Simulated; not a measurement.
# F2HSi: vertical and adiabatic energies of changing the electron count, by script

Wanted for F2HSi: vertical and adiabatic energies of changing the electron count. SMILES: F[SiH]F.

Program: an electronic-structure code through its Python package. Level of theory: B3LYP+D3(BJ)/6-31G*. These are calculated values, not measurements.

### Step 1. The structure

Bond lengths: F1–Si2 1.606 Å, Si2–F3 1.606 Å, Si2–H4 1.439 Å. Angles: F1–Si2–F3 100.4°, F1–Si2–H4 108.7°, F3–Si2–H4 108.6°.

No structure file is read: the coordinates are typed or built in the script.

### Step 2. The script

adiabatic_f2hsi.py

```python
"""Vertical and adiabatic ionisation of F2HSi."""

import itertools

import dft as az
from ase import Atoms
from ase.data import atomic_numbers, covalent_radii
import numpy as np

atoms = Atoms(["F", "Si", "F", "H"], positions=[
    (1.22695, 0.65298, -0.41028),
    (-0.02806, -0.34289, -0.30109),
    (-1.2342, 0.71624, -0.25278),
    (0.03531, -1.02633, 0.96415),
])
molecule = az.Crystal.molecule_from_ase(atoms)

calc = (
    molecule.calculation()
    .basis(gaussian="6-31G*")
    .functional("B3LYP", dispersion="d3bj")
    .spin("collinear", total=1)
    .scf(lower_state_search="off")
)
symbols = [site.symbol for site in molecule.cartesian_sites]
start = np.array([site.position_ang for site in molecule.cartesian_sites], dtype=float)
r = calc.relax(force_tolerance=0.01).run(threads=1, backend="cpu").report
end = np.array(r["positions_ang"])

minimum = az.Crystal.molecule()
for symbol, place in zip(symbols, end):
    minimum = minimum.atom(symbol, place.tolist())
ion = (
    minimum.calculation()
    .basis(gaussian="6-31G*")
    .functional("B3LYP", dispersion="d3bj")
    .scf(lower_state_search="off")
    .charge(1)
)
vertical = ion.run(threads=1, backend="cpu").report
settled = ion.relax(force_tolerance=0.01, max_steps=80).run(threads=1, backend="cpu").report
print(f"vertical ionisation energy   {vertical['free_energy_ev'] - r['free_energy_ev']:.3f} eV")
print(f"adiabatic, no zero point     {settled['free_energy_ev'] - r['free_energy_ev']:.3f} eV")
print(f"relaxation energy of the ion {vertical['free_energy_ev'] - settled['free_energy_ev']:.3f} eV")
ionised = np.array(settled["positions_ang"])
# pairs closer than 1.2 times the sum of covalent radii, before or after
radius = [covalent_radii[atomic_numbers[s]] for s in symbols]
span = lambda where, i, j: np.linalg.norm(where[i] - where[j])
bonded = [(i, j) for i, j in itertools.combinations(range(len(symbols)), 2) if min(span(end, i, j), span(ionised, i, j)) < 1.2 * (radius[i] + radius[j])]
print("pair        before    after (A)")
for i, j in bonded:
    print(f"{symbols[i]}{i}-{symbols[j]}{j}".ljust(10), f"{span(end, i, j):8.4f} {span(ionised, i, j):8.4f}")
```

### Step 3. The input behind the calls

The package turns the script's settings into the engine's input (first run):

```yaml
crystal:
  periodic: [false, false, false]
  atoms:
    - { symbol: F, position_ang: [1.22695, 0.65298, -0.41028] }
    - { symbol: Si, position_ang: [-0.02806, -0.34289, -0.30109] }
    - { symbol: F, position_ang: [-1.2342, 0.71624, -0.25278] }
    - { symbol: H, position_ang: [0.03531, -1.02633, 0.96415] }
basis:
  gaussian:
    orbitals: "6-31G*"
hamiltonian:
  xc: b3lyp
  dispersion: d3bj
magnetization:
  spin_polarized: true
  initial_magnetization: 1.0
scf:
  lower_state_search: "off"
relax:
  f_tol: 0.01
```

### Step 4. Launch

Started as:

```sh
$ python adiabatic_f2hsi.py
```

The program printed:

```text
vertical ionisation energy   9.515 eV
adiabatic, no zero point     8.315 eV
relaxation energy of the ion 1.199 eV
pair        before    after (A)
F0-Si1       1.6085   1.5470
Si1-F2       1.6085   1.5470
Si1-H3       1.5013   1.4627
```

It took 16 s on 1 thread of Arm Neoverse V1, shared host; peak memory 0.18 GiB.

### Step 5. Inputs of later runs

The engine's inputs for the other runs:

Run 2, against run 1:

```diff
@@ -4,4 +4,4 @@
-    - { symbol: F, position_ang: [1.22695, 0.65298, -0.41028] }
-    - { symbol: Si, position_ang: [-0.02806, -0.34289, -0.30109] }
-    - { symbol: F, position_ang: [-1.2342, 0.71624, -0.25278] }
-    - { symbol: H, position_ang: [0.03531, -1.02633, 0.96415] }
+    - { symbol: F, position_ang: [1.2917492875318246, 0.6294844029614283, -0.41672184133014156] }
+    - { symbol: Si, position_ang: [-0.027430639385738424, -0.28508278441435564, -0.3141591717236257] }
+    - { symbol: F, position_ang: [-1.3003972511525297, 0.6961081779453225, -0.25084775438082846] }
+    - { symbol: H, position_ang: [0.03607860300644347, -1.040509796492395, 0.9817287674345955] }
@@ -14,3 +14 @@
-magnetization:
-  spin_polarized: true
-  initial_magnetization: 1.0
+total_charge: 1.0
@@ -19,2 +16,0 @@
-relax:
-  f_tol: 0.01
```

Run 3, against run 1:

```diff
@@ -4,4 +4,4 @@
-    - { symbol: F, position_ang: [1.22695, 0.65298, -0.41028] }
-    - { symbol: Si, position_ang: [-0.02806, -0.34289, -0.30109] }
-    - { symbol: F, position_ang: [-1.2342, 0.71624, -0.25278] }
-    - { symbol: H, position_ang: [0.03531, -1.02633, 0.96415] }
+    - { symbol: F, position_ang: [1.2917492875318246, 0.6294844029614283, -0.41672184133014156] }
+    - { symbol: Si, position_ang: [-0.027430639385738424, -0.28508278441435564, -0.3141591717236257] }
+    - { symbol: F, position_ang: [-1.3003972511525297, 0.6961081779453225, -0.25084775438082846] }
+    - { symbol: H, position_ang: [0.03607860300644347, -1.040509796492395, 0.9817287674345955] }
@@ -14,3 +14 @@
-magnetization:
-  spin_polarized: true
-  initial_magnetization: 1.0
+total_charge: 1.0
@@ -20,0 +19 @@
+  max_steps: 80
```

### Step 6. What each run gave

From the records of these 3 runs:

```
run   kind of run            system  unpaired or total moment  energy (eV)  <S²>  SCF cycles in all  CPU time (s)
  1    relaxation             F2HSi                         1  -13329.0599  0.75                 56           8.9
  2  single point  F2HSi, charge +1                   not set  -13319.5453  0.00                 17          0.54
  3    relaxation  F2HSi, charge +1                   not set  -13320.7447  0.00                 65           6.5
```

Totals carry meaning only in balanced differences at one level of theory.

### Step 7. The relaxation of run 1, step by step

The steps of the relaxation:

```csv
step,energy from step 1 (eV),largest force component (eV/Å)
1,0.0000,1.1008
2,-0.0638,0.5155
3,-0.0594,0.8699
4,-0.0844,0.0736
5,-0.0858,0.0401
6,-0.0859,0.0252
7,-0.0859,0.0049
```

Step 1 is the start. Step 3 was tried and not accepted.

Before: Bond lengths: F1–Si2 1.606 Å, Si2–F3 1.606 Å, Si2–H4 1.439 Å. Angles: F1–Si2–F3 100.4°, F1–Si2–H4 108.7°, F3–Si2–H4 108.6°.

After: Bond lengths: F1–Si2 1.608 Å, Si2–F3 1.608 Å, Si2–H4 1.501 Å. Angles: F1–Si2–F3 107.7°, F1–Si2–H4 107.8°, F3–Si2–H4 107.8°.

### Step 8. How the relaxation of run 3 went

Step by step:

```
step  energy from step 1 (eV)  largest force component (eV/Å)
   1                   0.0000                          4.2413
   2                  -0.7338                          3.4961
   3                  -1.1538                          1.3018
   4                  -1.1930                          0.3531
   5                  -1.1987                          0.0780
   6                  -1.1993                          0.0429
   7                  -1.1994                          0.0034
```

Step 1 is the start.

Before: Bond lengths: F1–Si2 1.608 Å, Si2–F3 1.608 Å, Si2–H4 1.501 Å. Angles: F1–Si2–F3 107.7°, F1–Si2–H4 107.8°, F3–Si2–H4 107.8°.

After: Bond lengths: F1–Si2 1.547 Å, Si2–F3 1.547 Å, Si2–H4 1.463 Å. Angles: F1–Si2–F3 117.7°, F1–Si2–H4 121.2°, F3–Si2–H4 121.2°.

### Step 9. Results

```
                                  quantity     value
                vertical ionisation energy  9.515 eV
adiabatic ionisation energy, no zero point  8.315 eV
                             runs compared         3
```

In words: The ionisation energy is a difference of two total energies at the neutral geometry; letting the ion relax lowers it by 1.20 eV. Run 1: After 5 moves the largest shift is 0.069 Å. Run 3: After 6 moves the largest shift is 0.424 Å, of atom 2 (Si). What to keep in mind:
- The energies are electronic: no zero-point or thermal terms, and the basis set is short of its limit. The product may relax into another structure. Each relaxation finds its nearest minimum, which needn't be the lowest.
- b3lyp holds the VWN-RPA fit, as in Gaussian; the form of ORCA and Turbomole is b3lyp5.
- Only the spin states typed were run; another state of an ion can lie lower, by up to an eV or two.
